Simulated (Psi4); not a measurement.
# SiH2F2 (SiF2H2) at revPBE/def2-TZVP

What is the vertical singlet–triplet gap of SiH2F2 (SiF2H2) at revPBE/def2-TZVP? 

The results are computed with Psi4 1.11.

2 further runs of the same task are left out: 2 set aside as unsound or not needed.

### 1 The structure to begin with

The species is SiH2F2 (5 atoms), meant as a singlet with charge 0. As SMILES, `[H][Si]([H])(F)F`. Geometry: relaxed at GFN2-xTB.

Bond lengths: Si1–F2 1.594 Å, Si1–F3 1.594 Å, Si1–H4 1.442 Å, Si1–H5 1.443 Å. Angles: F2–Si1–F3 103.0°, F2–Si1–H4 107.9°, F2–Si1–H5 107.9°, F3–Si1–H4 107.9°, F3–Si1–H5 108.0°, H4–Si1–H5 120.8°.

### 2 Energy and gradient at revPBE/def2-TZVP

job.json reads:

```json
{
 "schema_name": "qcschema_input",
 "schema_version": 1,
 "molecule": {
  "schema_name": "qcschema_molecule",
  "schema_version": 2,
  "symbols": ["Si", "F", "F", "H", "H"],
  "geometry": [-0.17264538, 0.00105825, -0.12149049, 0.01746107, -0.03560244, 2.88466693, 2.71368451, 0.02008779, -0.98216626, -1.28527833, 2.37689752, -0.86084584, -1.27318408, -2.36244111, -0.92014544],
  "molecular_charge": 0,
  "molecular_multiplicity": 1,
  "fix_symmetry": "c1",
  "fix_com": true,
  "fix_orientation": true
 },
 "driver": "gradient",
 "model": {
  "method": "revpbe",
  "basis": "def2-TZVP"
 },
 "keywords": {
  "puream": true,
  "e_convergence": 1e-09,
  "d_convergence": 1e-08,
  "scf_type": "pk",
  "dft_radial_points": 99,
  "dft_spherical_points": 590,
  "scf_properties": ["QUADRUPOLE", "MULLIKEN_CHARGES", "WIBERG_LOWDIN_INDICES"]
 }
}
```

Command:

```sh
$ psi4 --qcschema job.json -n 1 --memory 1600MB
```

stdout:

```text
[...]
  Running in c1 symmetry.
[...]
  Nuclear repulsion =  119.076698482897328
[...]
  Multiplicity = 1
[...]
  Nalpha       = 17
  Nbeta        = 17
[...]
    Number of basis functions: 111
[...]
   @RKS iter   1:  -490.35666300624882   -3.00132e-01   5.53090e-03 ADIIS/DIIS
[...]
   @RKS iter  10:  -490.46725440229977   -8.75389e-12   7.07225e-09 DIIS
[...]
    Orbital Energies [Eh]
    ---------------------
    Doubly Occupied:
       1A    -65.479357     2A    -24.266416     3A    -24.266253
       4A     -5.111630     5A     -3.518892     6A     -3.516841
       7A     -3.513564     8A     -1.104530     9A     -1.084900
      10A     -0.519848    11A     -0.433959    12A     -0.421035
      13A     -0.416917    14A     -0.371667    15A     -0.367572
      16A     -0.358748    17A     -0.312791
[...]
  @RKS Final Energy:  -490.46725440229977
   => Energetics <=
    Nuclear Repulsion Energy =            119.0766984828973278
    One-Electron Energy =                -918.4824387787410842
    Two-Electron Energy =                 351.5142971209990037
    DFT Exchange-Correlation Energy =     -42.5758112274549987
    Empirical Dispersion Energy =           0.0000000000000000
    VV10 Nonlocal Energy =                  0.0000000000000000
    Total Energy =                       -490.4672544022997727
[...]
 Multipole Moments:
 ------------------------------------------------------------------------------------
     Multipole            Electronic (a.u.)      Nuclear  (a.u.)        Total (a.u.)
 ------------------------------------------------------------------------------------
 L = 1.  Multiply by 2.5417464519 to convert [e a0] to [Debye]
 Dipole X            :        -20.1739775           19.6048125           -0.5691650
 Dipole Y            :          0.1136404           -0.1103599            0.0032805
 Dipole Z            :        -14.0389792           13.6406479           -0.3983313
 Magnitude           :                                                    0.6947139
 L = 2.  Multiply by 1.3450342976 to convert [e a0^2] to [Debye ang]
 Quadrupole XX       :        -88.3650782           69.9697246          -18.3953536
 Quadrupole XY       :         -0.4463208            0.4353021           -0.0110187
[...]
  Mulliken Charges: (a.u.)
   Center  Symbol    Alpha    Beta     Spin     Total
       1    SI     6.68478  6.68478  0.00000  0.63045
       2     F     4.63703  4.63703  0.00000 -0.27405
       3     F     4.63692  4.63692  0.00000 -0.27384
       4     H     0.52064  0.52064  0.00000 -0.04129
       5     H     0.52063  0.52063  0.00000 -0.04127
   Total alpha = 17.00000, Total beta = 17.00000, Total charge =  0.00000
  Wiberg Bond Indices using Orthogonal Lowdin Orbitals:
[...]
  -Total Gradient:
     Atom            X                  Y                   Z
    ------   -----------------  -----------------  -----------------
       1       -0.015310627972     0.000263073207    -0.010912599360
       2        0.006341842322     0.000216009193    -0.015019804577
       3       -0.011962888194    -0.000154175754     0.011224850331
       4        0.010631869291    -0.011974156412     0.007295807407
       5        0.010449863203     0.011647728544     0.007516231748
[...]
```

The result, in JSON:

```text
{
 "driver": "gradient",
 "model": {
  "method": "revpbe",
  "basis": "def2-TZVP"
 },
 "success": true,
 "return_result": [-0.015310627972116575, 0.00026307320720585117, -0.010912599359714337, 0.006341842322413239, 0.0002160091933356362, -0.015019804577494078, -0.011962888194465282, -0.00015417575416594594, 0.011224850331113076, 0.010631869291424248, -0.011974156412490722, 0.007295807407411634, 0.010449863202773302, 0.011647728544125768, 0.007516231747633627],
 "properties": {
  "calcinfo_nbasis": 111,
  "calcinfo_nmo": 111,
  "calcinfo_nalpha": 17,
  "calcinfo_nbeta": 17,
  "calcinfo_natom": 5,
  "nuclear_repulsion_energy": 119.07669848289733,
  "return_energy": -490.4672544022998,
  "return_gradient": [-0.015310627972116575, 0.00026307320720585117, -0.010912599359714337, 0.006341842322413239, 0.0002160091933356362, -0.015019804577494078, -0.011962888194465282, -0.00015417575416594594, 0.011224850331113076, 0.010631869291424248, -0.011974156412490722, 0.007295807407411634, 0.010449863202773302, 0.011647728544125768, 0.007516231747633627],
  "scf_one_electron_energy": -918.4824387787411,
  "scf_two_electron_energy": 351.514297120999,
  "scf_xc_energy": -42.575811227455,
  "scf_dipole_moment": [-0.5691650162421737, 0.0032804938898803038, -0.39833131566973456],
  "scf_total_energy": -490.4672544022998,
  "scf_total_gradient": [-0.015310627972116575, 0.00026307320720585117, -0.010912599359714337, 0.006341842322413239, 0.0002160091933356362, -0.015019804577494078, -0.011962888194465282, -0.00015417575416594594, 0.011224850331113076, 0.010631869291424248, -0.011974156412490722, 0.007295807407411634, 0.010449863202773302, 0.011647728544125768, 0.007516231747633627],
  "scf_iterations": 10
 }
}
```

Run time: 17 s. Hardware: 1 thread of Intel Xeon 6975P-C (Granite Rapids), shared host; peak memory 0.63 GiB.

### 3 The triplet at the same level

f2h2si_ase.py reads:

```python
import numpy as np
from ase.calculators.psi4 import Psi4
from ase import Atoms

mol = Atoms(['Si', 'F', 'F', 'H', 'H'], positions=[
    [-0.091360, 0.000560, -0.064290],
    [0.009240, -0.018840, 1.526500],
    [1.436020, 0.010630, -0.519740],
    [-0.680140, 1.257800, -0.455540],
    [-0.673740, -1.250150, -0.486920],
])
calc = Psi4(atoms=mol, method='revpbe', basis='def2-TZVP', memory='1600MB', num_threads=1, charge=0, multiplicity=3, label='f2h2si', reference='uks')
calc.psi4.set_options({'puream': True, 'e_convergence': 1e-09, 'd_convergence': 1e-08, 'scf_type': 'pk', 'dft_radial_points': 99, 'dft_spherical_points': 590, 'maxiter': 200})
mol.calc = calc

forces = mol.get_forces()
print(f'energy: {mol.get_potential_energy():.6f} eV')
print('forces / eV A^-1')
print(np.round(forces, 5))
```

Command:

```sh
$ python f2h2si_ase.py
```

f2h2si.dat:

```text
[...]
  Running in c1 symmetry.
[...]
  Nuclear repulsion =  119.076698466433129
[...]
  Multiplicity = 3
[...]
  Nalpha       = 18
  Nbeta        = 16
[...]
    Number of basis functions: 111
[...]
   @UKS iter   1:  -490.09660227909387   -4.00708e-02   5.05130e-03 ADIIS/DIIS
[...]
   @UKS iter  15:  -490.19320183970837   -1.02318e-12   2.65037e-09 DIIS
[...]
   @S^2 Observed:                2.002416904E+00
[...]
    Orbital Energies [Eh]
    ---------------------
    Alpha Occupied:
       1A    -65.499317     2A    -24.301388     3A    -24.301258
       4A     -5.130885     5A     -3.537981     6A     -3.536234
       7A     -3.534095     8A     -1.136097     9A     -1.116685
      10A     -0.561382    11A     -0.466237    12A     -0.460974
      13A     -0.457836    14A     -0.412601    15A     -0.403537
      16A     -0.384779    17A     -0.377917    18A     -0.065319
    Alpha Virtual:
      19A     -0.041991    20A      0.010646    21A      0.064165
      22A      0.095606    23A      0.100716    24A      0.161598
      25A      0.163014    26A      0.183636    27A      0.249776
[...]
  @UKS Final Energy:  -490.19320183970837
   => Energetics <=
    Nuclear Repulsion Energy =            119.0766984664331289
    One-Electron Energy =                -917.4008179670631762
    Two-Electron Energy =                 350.5947892327973250
    DFT Exchange-Correlation Energy =     -42.4638715718755648
    Empirical Dispersion Energy =           0.0000000000000000
    VV10 Nonlocal Energy =                  0.0000000000000000
    Total Energy =                       -490.1932018397083652
[...]
 Multipole Moments:
 ------------------------------------------------------------------------------------
     Multipole            Electronic (a.u.)      Nuclear  (a.u.)        Total (a.u.)
 ------------------------------------------------------------------------------------
 L = 1.  Multiply by 2.5417464519 to convert [e a0] to [Debye]
 Dipole X            :          2.3930754           -2.6380780           -0.2450026
 Dipole Y            :         -0.0140128            0.0149484            0.0009356
 Dipole Z            :          1.6699437           -1.8370770           -0.1671334
 Magnitude           :                                                    0.2965817
[...]
  -Total Gradient:
     Atom            X                  Y                   Z
    ------   -----------------  -----------------  -----------------
       1        0.012406372718     0.000090198585     0.009063498471
       2       -0.017574762302     0.000370792882    -0.032787540638
       3       -0.037082200713    -0.000031895262    -0.005238890616
       4        0.021321658019    -0.025572916703     0.014258842046
       5        0.021084285325     0.025142265026     0.014812285444
[...]
```

The script printed:

```text
energy: -13338.836442 eV
forces / eV A^-1
[[-6.37960e-01 -4.64000e-03 -4.66060e-01]
 [ 9.03730e-01 -1.90700e-02  1.68600e+00]
 [ 1.90684e+00  1.64000e-03  2.69390e-01]
 [-1.09640e+00  1.31501e+00 -7.33220e-01]
 [-1.08420e+00 -1.29287e+00 -7.61680e-01]]
```

Wall time 25 s (1 thread of Intel Xeon 6975P-C (Granite Rapids), shared host); peak memory 0.65 GiB.

### 4 What came out

At revPBE/def2-TZVP:

```
                                        quantity          value
                           singlet: total energy  -490.46725 Eh
                          singlet: dipole moment         1.77 D
                            singlet: HOMO energy       -8.51 eV
                            singlet: LUMO energy       -0.69 eV
                          singlet: HOMO–LUMO gap        7.82 eV
               singlet: largest force on an atom     0.967 eV/Å
                           triplet: total energy  -490.19320 Eh
                          triplet: dipole moment         0.75 D
     triplet: HOMO energy (highest over α and β)       -1.78 eV
                                   triplet: ⟨S²⟩          2.002
               triplet: largest force on an atom     1.926 eV/Å
vertical energy of the triplet above the singlet       7.457 eV
```

In words: At this shape the triplet lies 7.46 eV (720 kJ/mol) above the singlet. The largest force (singlet) is 0.97 eV/Å: the shape isn't a stationary point for this species at this level.
